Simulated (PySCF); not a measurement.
Do core-level shifts follow atomic charges?

Species: 1-chloro-2-methylpropene, C₄H₇Cl.
Atom-mapped SMILES: `[CH3:1][C:2]([CH3:3])=[CH:4][Cl:5]`

Binding energies: delta-SCF UKS SCAN, pcX-2 on the ionised atom, pcseg-1 elsewhere, spin-free X2C in PySCF. Charges: PBE0/pcSseg-1 ground-state density, for the ionised atom.

```json
{"atom": "C2", "environment": "fully substituted alkene carbon", "C 1s (eV)": "290.72", "Mulliken (e)": "-0.387", "IAO (e)": "+0.022", "Hirshfeld (e)": "+0.007", "ESP (e)": "+0.444"}
{"atom": "C3", "environment": "allylic carbon", "C 1s (eV)": "290.90", "Mulliken (e)": "-0.166", "IAO (e)": "-0.422", "Hirshfeld (e)": "-0.118", "ESP (e)": "-0.476"}
{"atom": "C1", "environment": "allylic carbon", "C 1s (eV)": "291.02", "Mulliken (e)": "-0.181", "IAO (e)": "-0.409", "Hirshfeld (e)": "-0.110", "ESP (e)": "-0.645"}
{"atom": "C4", "environment": "vinylic C–Cl carbon", "C 1s (eV)": "291.34", "Mulliken (e)": "-0.059", "IAO (e)": "-0.201", "Hirshfeld (e)": "-0.053", "ESP (e)": "-0.445"}
```

Task: How well does each charge scheme correlate with the binding energies over these sites?

Result: Mulliken: r = 0.90, slope 1.7 eV per e; Hirshfeld: r = -0.25, slope -1.1 eV per e; IAO: r = -0.27, slope -0.3 eV per e; ESP: r = -0.64, slope -0.3 eV per e. Mulliken charges have the highest r, on only 4 points.

Task: The point-charge model writes a binding energy as kq + V + constant, with V the potential of the other atoms' charges at the site. What does it give with the Mulliken charges?

Result: V = Σ 14.40 eV Å × q/r over all other atoms: +1.50 eV at C2, +1.90 eV at C3, +2.12 eV at C1, -1.60 eV at C4. Fitting binding energy − V to q gives k = 9.0 eV per e and leaves an rms residual of 1.32 eV, against 0.10 eV for the fit on q alone. The model has no term for differences in relaxation between sites.

Isolated species at its PBE0-D3(BJ)/def2-SVP geometry, gas phase.

Cost: of two timed runs behind this (inputs of 12 atoms), the shorter took 13 s of wall time and the longer 52 s, on one thread of Intel Xeon Platinum 8375C. For example: PBE0/pcSseg-1 NMR shielding, 13 s. The hosts were shared with other jobs, which can slow a run.
